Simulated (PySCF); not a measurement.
**C4H7F (SMILES C/C=C/CF): MP2/pc-1**

Aim: the vertical ionisation energy of C4H7F at MP2/pc-1, from 2 runs. The job is set up through a Python script.

The calculation is run with PySCF 2.14.0.

**1. The molecule**

C4H7F: 12 atoms, total charge 0, spin state singlet. As SMILES, `C/C=C/CF`. Geometry: relaxed at GFN2-xTB. This is one conformer, not always the lowest.

Bond lengths: C1–C2 1.490 Å, C2–C3 1.322 Å, C3–C4 1.496 Å, C4–F5 1.373 Å, C1–H6 1.087 Å, C1–H7 1.089 Å, C1–H8 1.089 Å, C2–H9 1.081 Å, C3–H10 1.081 Å, C4–H11 1.098 Å, C4–H12 1.098 Å. Some angles: C1–C2–C3 124.5°, C2–C3–C4 124.9°, C3–C4–F5 112.4°, C1–C2–H9 115.9°, C3–C2–H9 119.6°, C2–C1–H6 111.2°, C2–C1–H7 110.2°, C2–C1–H8 110.0°, C2–C3–H10 121.4°, C4–C3–H10 113.6°.

**2. The energy at MP2/pc-1**

Input file run.py:

```python
# C/C=C/CF
from pyscf import gto, mp

mol = gto.M(
    atom='''
C     -1.952748     2.170823     2.263608
C     -1.160802     0.267944     0.344573
C      1.209179    -0.192884    -0.296460
C      2.025975    -2.110522    -2.205216
F      0.014532    -3.284193    -3.347385
H     -0.338658     3.220660     2.976545
H     -3.300728     3.490494     1.441464
H     -2.885234     1.232120     3.840377
H     -2.670580    -0.779909    -0.547964
H      2.762043     0.819631     0.563403
H      3.157902    -3.605371    -1.315722
H      3.139081    -1.228794    -3.717224
''',
    unit='bohr',
    max_memory=1860,
    basis='pc-1',
    verbose=3,
)

mf = mol.RHF()
mf.conv_tol = 1e-10
mf.kernel()
if not mf.converged:
    mf = mf.newton().run(mf.mo_coeff, mf.mo_occ)

pt = mp.MP2(mf, frozen=5).run()
e_tot = pt.e_tot
print(f'total energy: {e_tot:.8f} hartree')
```

Command:

```console
$ OMP_NUM_THREADS=1 python run.py
```

Standard output:

```text
converged SCF energy = -254.89377020214
E(RMP2) = -255.625751309405  E_corr = -0.731981107264514
E(SCS-RMP2) = -255.618376267042  E_corr = -0.724606064902324
total energy: -255.62575131 hartree
```

Run time: 3.6 s. Hardware: 1 thread of Arm Neoverse V1, shared host; peak memory 0.3 GiB.

**3. The doublet cation at the same level**

Input file input.xyz:

```xyz
12
C4H7F
C     -1.033350     1.148750     1.197850
C     -0.614270     0.141790     0.182340
C      0.639870    -0.102070    -0.156880
C      1.072100    -1.116840    -1.166950
F      0.007690    -1.737920    -1.771360
H     -0.179210     1.704300     1.575120
H     -1.746670     1.847090     0.762790
H     -1.526800     0.652010     2.032240
H     -1.413210    -0.412710    -0.289970
H      1.461610     0.433730     0.298140
H      1.671090    -1.907880    -0.696250
H      1.661130    -0.650250    -1.967070
```

Input file run.py:

```python
from pyscf import gto, scf, mp

system = gto.M(
    atom='input.xyz',
    charge=1,
    verbose=3,
    spin=1,
    max_memory=1860,
    basis='pc-1',
)

myscf = scf.UHF(system)
myscf.conv_tol = 1e-10
myscf.kernel()
if not myscf.converged:
    myscf = myscf.newton().run(myscf.mo_coeff, myscf.mo_occ)

pt = mp.MP2(myscf, frozen=5).run()
etot = pt.e_tot
print('Final energy', etot)
```

Command:

```console
$ OMP_NUM_THREADS=1 python run.py
```

Standard output:

```text
converged SCF energy = -254.584786609948  <S^2> = 0.75499614  2S+1 = 2.0049899
E(UMP2) = -255.269016953571  E_corr = -0.684230343623133
E(SCS-UMP2) = -255.263038462046  E_corr = -0.678251852098287
Final energy -255.2690169535708
```

Wall time 6.3 s (1 thread of Arm Neoverse V1, shared host); peak memory 0.32 GiB.

**4. Results**

Level: MP2/pc-1, 5 core orbitals frozen.

```
                                                                  quantity          value
                                               singlet C4H7F: total energy  -255.62575 Eh
                       singlet C4H7F: dipole moment (Hartree–Fock density)         1.98 D
                        singlet C4H7F: HOMO energy (Hartree–Fock orbitals)       -9.76 eV
                        singlet C4H7F: LUMO energy (Hartree–Fock orbitals)        4.50 eV
                      singlet C4H7F: HOMO–LUMO gap (Hartree–Fock orbitals)       14.26 eV
                singlet C4H7F: correlation energy (5 core orbitals frozen)     -732.0 mEh
                                              doublet cation: total energy  -255.26902 Eh
doublet cation: HOMO energy (Hartree–Fock orbitals) (highest over α and β)      -18.12 eV
 doublet cation: LUMO energy (Hartree–Fock orbitals) (lowest over α and β)       -7.11 eV
               doublet cation: correlation energy (5 core orbitals frozen)     -684.2 mEh
                         doublet cation: ⟨S²⟩ of the reference determinant          0.755
                        vertical ionisation energy (to the doublet cation)       9.707 eV
```

In words: Removing an electron at fixed nuclei costs 9.71 eV (224 kcal/mol). Mulliken charges (singlet C4H7F) of the mean-field density run from -0.45 on F5 to +0.38 on C4.
